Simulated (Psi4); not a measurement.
Pair of molecules, SMILES F with SMILES F (the first has 2 atoms); geometry from B3LYP-D3(BJ)/def2-TZVP, rigid monomers moved along the line of their centres of mass till F1···H4 is 1.62 Å.
(charge 0, multiplicity 1):
| atom | x (Å) | y (Å) | z (Å) |
|---|---|---|---|
| F | -0.0019 | -0.0457 | 0.2412 |
| H | -0.5306 | -0.7020 | -0.1468 |
| F | -0.1350 | -0.3196 | 2.7580 |
| H | 0.0102 | -0.0978 | 1.8647 |

All values below come from SAPT0/jun-cc-pV(D+d)Z run with Psi4 1.11.

Q: Which attractive term is largest, and how does the interaction split up?

A: electrostatics -43.2, exchange 50.2, induction -16.8, dispersion -6.0, total -15.8 kJ/mol; the largest attraction is electrostatics.
